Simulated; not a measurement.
Species: fluoroethane, C2H5F, net charge 0, singlet state. 
Coordinates optimised at B3LYP-D3(BJ)/def2-TZVP:
SMILES: CCF
```xyz
8

C     -1.1844     0.1694     0.1999
C      0.3080     0.1938     0.4228
F      0.9625    -0.3908    -0.6677
H     -1.5420    -0.8555     0.0936
H     -1.6940     0.6258     1.0516
H     -1.4495     0.7268    -0.6992
H      0.5945    -0.3737     1.3112
H      0.6872     1.2141     0.5156
```

Basis-set convergence of Hartree-Fock and CCSD correlation energies (hartree) with the program. Valence correlation only, unless marked. No spin-orbit coupling. No relativistic terms.

```tsv
basis	functions	E(HF)	E(corr, CCSD)
aug-cc-pVDZ	114	-178.10355	-0.53944
aug-cc-pVTZ	253	-178.15210	-0.64536
aug-cc-pVQZ	470	-178.16373	-0.67875
```

Extrapolating the two largest sets (X = 3 and 4) as X^-3: E(corr) = (64·(-0.67875) - 27·(-0.64536))/37 = -0.7031 Eh, an estimate of the basis-set limit. The largest set recovers 96.5 % of it, the smallest 76.7 %.
